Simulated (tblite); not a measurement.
Oxalyl fluoride, C₂F₂O₂.
Geometry (GFN2-xTB, Å), atoms numbered from 1 in this order:
```xyz
6
C2F2O2 angstrom
O     -1.1493   -1.0800   -0.7739
C     -0.7302   -0.1656   -0.1661
F     -1.5314    0.7743    0.3565
C      0.7309    0.1655    0.1600
O      1.1503    1.0797    0.7679
F      1.5328   -0.7720   -0.3660
```

Calculated harmonic vibrations of the isolated species, GFN2-xTB (tblite), most abundant isotopes, no scaling. The method is semi-empirical: single wavenumbers can be off by several per cent or more. One conformer, not necessarily the lowest.

Harmonic wavenumbers (cm⁻¹): 40.2, 191.8, 379.3, 388.8, 522.8, 621.5, 739.9, 778.4, 1014.0, 1088.3, 1866.3, 1868.7.

A = 5987, B = 3482, C = 2201 MHz; mass 93.987 u (most abundant isotopes); point group C2h, symmetry number 2.

What is the zero-point energy?

½Σν̃ = 4750 cm⁻¹ = 56.82 kJ/mol.

Entropy at 273.15 K, 1 bar (ideal gas, RRHO, classical rotation)?

Translation 163.70, rotation 103.40, vibration 42.80: S = 309.9 J/(mol K).

And Cp and H(273.15 K) − H(0)?

Cp = 76.55 J/(mol K), of which vibrations give 43.29 (their classical limit is 12 R = 99.8); H(273.15 K) − H(0) = 15.00 kJ/mol without the zero-point energy, 5.92 from vibrations.

Which modes carry the vibrational entropy at 273.15 K?

40.2 cm⁻¹: 21.24; 191.8 cm⁻¹: 8.57; 379.3 cm⁻¹: 3.82; 388.8 cm⁻¹: 3.67; 522.8 cm⁻¹: 2.10; 621.5 cm⁻¹: 1.39 J/(mol K); the other 6 give 2.00 together.

How do the functions run with temperature in this model?

```json
{"T (K)": "150", "S (J/(mol K))": "270.4", "Cp (J/(mol K))": "56.6", "H − H(0) (kJ/mol)": "6.76", "G − H(0) (kJ/mol)": "-33.80", "ln q(vib)": "1.37"}
{"T (K)": "250", "S (J/(mol K))": "303.3", "Cp (J/(mol K))": "73.2", "H − H(0) (kJ/mol)": "13.27", "G − H(0) (kJ/mol)": "-62.55", "ln q(vib)": "2.32"}
{"T (K)": "298.15", "S (J/(mol K))": "316.7", "Cp (J/(mol K))": "80.0", "H − H(0) (kJ/mol)": "16.96", "G − H(0) (kJ/mol)": "-77.48", "ln q(vib)": "2.78"}
{"T (K)": "400", "S (J/(mol K))": "341.9", "Cp (J/(mol K))": "91.4", "H − H(0) (kJ/mol)": "25.71", "G − H(0) (kJ/mol)": "-111.06", "ln q(vib)": "3.74"}
{"T (K)": "600", "S (J/(mol K))": "382.1", "Cp (J/(mol K))": "106.1", "H − H(0) (kJ/mol)": "45.60", "G − H(0) (kJ/mol)": "-183.63", "ln q(vib)": "5.54"}
{"T (K)": "900", "S (J/(mol K))": "427.6", "Cp (J/(mol K))": "117.7", "H − H(0) (kJ/mol)": "79.39", "G − H(0) (kJ/mol)": "-305.41", "ln q(vib)": "7.92"}
```

q(vib) and H(0) count from the zero-point level.

Hindered rotation and anharmonicity are outside this model. Other conformers, if any are populated, would add a mixing term that is left out.
